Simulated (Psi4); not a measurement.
# CH3BO (B(CO)H3) at BP86/jun-cc-pVDZ (sweep point 2)

What is the vertical ionisation energy of CH3BO (B(CO)H3) at BP86/jun-cc-pVDZ (sweep point 2)? The job is set up through a Python script.

The calculation is run with Psi4 1.11.

## (1) The system as given

CH3BO has 6 atoms, charge 0, and is taken as a singlet. As SMILES, `[H]B([H])([H])<-[C-]#[O+]`. The shape is that of a GFN2-xTB optimisation.

Bond lengths: B1–C2 1.474 Å, C2–O3 1.142 Å, B1–H4 1.187 Å, B1–H5 1.186 Å, B1–H6 1.187 Å. Angles: B1–C2–O3 178.9°, C2–B1–H4 105.5°, C2–B1–H5 107.4°, C2–B1–H6 105.7°, H4–B1–H5 112.6°, H4–B1–H6 112.5°, H5–B1–H6 112.6°.

## (2) The energy at BP86/jun-cc-pVDZ (sweep point 2)

Input file run.py:

```python
import psi4

psi4.set_memory('1600 MB')
psi4.set_num_threads(1)
psi4.core.set_output_file('output.dat', False)

m = psi4.geometry("""
0 1
B     -0.013250     0.005270    -0.516110
C      0.011910     0.007900     0.957520
O      0.044170    -0.008430     2.099160
H      1.125420     0.004210    -0.852220
H     -0.589380     0.982500    -0.862300
H     -0.578870    -0.991440    -0.826050
symmetry c1
""")

psi4.set_options({
    'basis': 'jun-cc-pVDZ',
    'puream': True,
    'scf_type': 'pk',
    'dft_radial_points': 99,
    'dft_spherical_points': 590,
})

result = psi4.energy("BP86", molecule=m)
print(f'total energy {result:.8f} hartree = {result * 27.211386:.5f} eV')
```

On the command line:

```bash
python run.py
```

output.dat, cut to the lines that bear on the results:

```text
[...]
  Running in c1 symmetry.
[...]
  Nuclear repulsion =   57.076153612729442
[...]
  Multiplicity = 1
[...]
  Nalpha       = 11
  Nbeta        = 11
[...]
    Number of basis functions: 69
[...]
   @RKS iter   1:  -139.71729091423700   -3.10766e-01   8.86950e-03 ADIIS/DIIS
[...]
   @RKS iter   9:  -139.97578595988858   -9.20926e-09   4.21470e-07 DIIS
[...]
    Orbital Energies [Eh]
    ---------------------
    Doubly Occupied:
       1A    -18.916784     2A    -10.072483     3A     -6.487564
       4A     -1.098112     5A     -0.605035     6A     -0.506465
       7A     -0.457525     8A     -0.457456     9A     -0.365602
      10A     -0.308475    11A     -0.308032
[...]
  @RKS Final Energy:  -139.97578595988858
   => Energetics <=
    Nuclear Repulsion Energy =             57.0761536127294420
    One-Electron Energy =                -301.2243587855334113
    Two-Electron Energy =                 123.2762877165955899
    DFT Exchange-Correlation Energy =     -19.1038685036802178
    Empirical Dispersion Energy =           0.0000000000000000
    VV10 Nonlocal Energy =                  0.0000000000000000
    Total Energy =                       -139.9757859598885830
[...]
 Multipole Moments:
 ------------------------------------------------------------------------------------
     Multipole            Electronic (a.u.)      Nuclear  (a.u.)        Total (a.u.)
 ------------------------------------------------------------------------------------
 L = 1.  Multiply by 2.5417464519 to convert [e a0] to [Debye]
 Dipole X            :          0.0617160           -0.0565855            0.0051305
 Dipole Y            :          0.0130616           -0.0100865            0.0029751
 Dipole Z            :          3.9025905           -3.5122344            0.3903562
 Magnitude           :                                                    0.3904012
[...]
```

The script printed:

```text
total energy -139.97578596 hartree = -3808.93514 eV
```

Wall time 24 s (1 thread of Intel Xeon at 2.50GHz (Skylake/Cascade Lake), shared host); peak memory 0.91 GiB.

## (3) The doublet cation at the same level

Input file run.py:

```python
import psi4

psi4.set_memory(1600000000)
psi4.set_num_threads(1)
psi4.set_output_file('psi4.out', False)

geom = psi4.geometry("""
1 2
B     -0.013250     0.005270    -0.516110
C      0.011910     0.007900     0.957520
O      0.044170    -0.008430     2.099160
H      1.125420     0.004210    -0.852220
H     -0.589380     0.982500    -0.862300
H     -0.578870    -0.991440    -0.826050
symmetry c1
""")

psi4.set_options({
    'basis': 'jun-cc-pVDZ',
    'reference': 'uks',
    'puream': True,
    'scf_type': 'pk',
    'dft_radial_points': 99,
    'dft_spherical_points': 590,
    'maxiter': 150,
})

e_tot = psi4.energy('bp86')
print('E =', round(e_tot, 9))
```

On the command line:

```bash
python run.py
```

psi4.out, cut to the lines that bear on the results:

```text
[...]
  Running in c1 symmetry.
[...]
  Nuclear repulsion =   57.076153612729442
[...]
  Multiplicity = 2
[...]
  Nalpha       = 11
  Nbeta        = 10
[...]
    Number of basis functions: 69
[...]
   @UKS iter   1:  -139.39273729265281    1.37874e-02   6.34758e-03 ADIIS/DIIS
[...]
   @UKS iter  19:  -139.52904811990683   -2.15171e-08   5.93151e-07 DIIS
[...]
   @S^2 Observed:                7.547486303E-01
[...]
    Orbital Energies [Eh]
    ---------------------
    Alpha Occupied:
       1A    -19.193727     2A    -10.339852     3A     -6.817871
       4A     -1.361044     5A     -0.901513     6A     -0.766281
       7A     -0.724663     8A     -0.713062     9A     -0.675972
      10A     -0.636519    11A     -0.603068
    Alpha Virtual:
      12A     -0.366293    13A     -0.354249    14A     -0.190949
      15A     -0.144940    16A     -0.131026    17A     -0.124294
      18A     -0.122680    19A     -0.110990    20A     -0.110628
      21A     -0.062983    22A     -0.060983    23A     -0.059353
      24A     -0.030636    25A      0.004939    26A      0.032363
[...]
  @UKS Final Energy:  -139.52904811990683
   => Energetics <=
    Nuclear Repulsion Energy =             57.0761536127294420
    One-Electron Energy =                -294.9889089503467403
    Two-Electron Energy =                 117.1527409611564110
    DFT Exchange-Correlation Energy =     -18.7690337434459558
    Empirical Dispersion Energy =           0.0000000000000000
    VV10 Nonlocal Energy =                  0.0000000000000000
    Total Energy =                       -139.5290481199068324
[...]
 Multipole Moments:
 ------------------------------------------------------------------------------------
     Multipole            Electronic (a.u.)      Nuclear  (a.u.)        Total (a.u.)
 ------------------------------------------------------------------------------------
 L = 1.  Multiply by 2.5417464519 to convert [e a0] to [Debye]
 Dipole X            :         -0.0499816           -0.0565855           -0.1065672
 Dipole Y            :          0.1469091           -0.0100865            0.1368226
 Dipole Z            :          2.1308134           -3.5122344           -1.3814210
 Magnitude           :                                                    1.3922647
[...]
```

On the terminal:

```text
E = -139.52904812
```

Run time: 50 s. Hardware: 1 thread of Intel Xeon at 2.50GHz (Skylake/Cascade Lake), shared host; peak memory 0.91 GiB.

## (4) What came out

At BP86/jun-cc-pVDZ (sweep point 2):

| quantity | value |
| --- | --- |
| singlet CH3BO: total energy | -139.97579 Eh |
| singlet CH3BO: dipole moment | 0.99 D |
| singlet CH3BO: HOMO energy | -8.38 eV |
| singlet CH3BO: LUMO energy | -2.55 eV |
| singlet CH3BO: HOMO–LUMO gap | 5.83 eV |
| doublet cation: total energy | -139.52905 Eh |
| doublet cation: HOMO energy (highest over α and β) | -16.00 eV |
| doublet cation: LUMO energy (lowest over α and β) | -15.90 eV |
| doublet cation: ⟨S²⟩ | 0.755 |
| vertical ionisation energy (to the doublet cation) | 12.156 eV |

Removing an electron at fixed nuclei costs 12.16 eV (280 kcal/mol). −ε(HOMO) before ionisation, 8.38 eV, is 3.77 eV below this ionisation energy.
